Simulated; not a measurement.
Input:

Input:
```yaml
crystal:
  periodic: [false, false, false]
  atoms:
    - {symbol: B, position_ang: [0.01541981, 0.00221998, 0.01043894]}
    - {symbol: F, position_ang: [0.03190726, 1.30206851, 0.04175139]}
    - {symbol: F, position_ang: [1.13303738, -0.66235728, 0.00559845]}
    - {symbol: F, position_ang: [-1.11897834, -0.63304738, -0.01572578]}
basis:
  gaussian:
    orbitals: def2-TZVP
hamiltonian:
  xc: b3lyp
  dispersion: d3bj
relax: {f_tol: 0.002, max_steps: 150}
```

### Question
Predict the final energy.

### Answer
-324.71619 Eh (B3LYP-D3(BJ)/def2-TZVP). The basis has 124 functions.
